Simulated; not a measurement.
PbCl2 (Pnma, No. 62) was calculated with r²SCAN (plane waves, PAW).

Settings: plane-wave cutoff 560 eV, 8×6×4 k mesh (along the axes of the cell as run), Fermi–Dirac smearing 0.01 eV, scalar-relativistic PAW data made under PBE.

Shape and atoms are relaxed at each volume.

Pressure at four volumes; x = ln(V/26.700 Å³). One pressure is withheld.

| V (Å³/atom) | x | P (GPa) |
|---|---|---|
| 25.632 | -0.0408 | ? |
| 26.166 | -0.0202 | 0.590 |
| 26.700 | 0.0000 | 0.015 |
| 27.769 | 0.0393 | -0.845 |

Q: Pass a parabola P(x) through the three rows shown, estimate the bulk modulus and its pressure derivative near zero pressure, and predict the withheld pressure.

A: Slopes between the rows: (0.015 − (0.590))/(0.0000 − (-0.0202)) = -28.47 and (-0.845 − (0.015))/(0.0393 − (0.0000)) = -21.88 GPa. Their difference over the span 0.0595 is c = 6.59/0.0595 = 110.8 GPa, so P(x) = 0.590 + (-28.47)(x − (-0.0202)) + 110.8 (x − (-0.0202))(x − (0.0000)). At the middle row B = −dP/dx = −[-28.47 + 110.8 × 0.0202] = 26.2 GPa, and B′ = dB/dP = 2c/B = 8.5. At x = -0.0408 the parabola gives 1.270 GPa; the run gives 1.278 GPa. The Birch–Murnaghan fit to the energies at all volumes has B0 = 26.0 GPa and B′ = 8.7.

Note: the bulk modulus comes from volumes at which shape and atoms were relaxed.

Spin–orbit coupling is not included; it can shift volumes and moduli of such heavy elements.
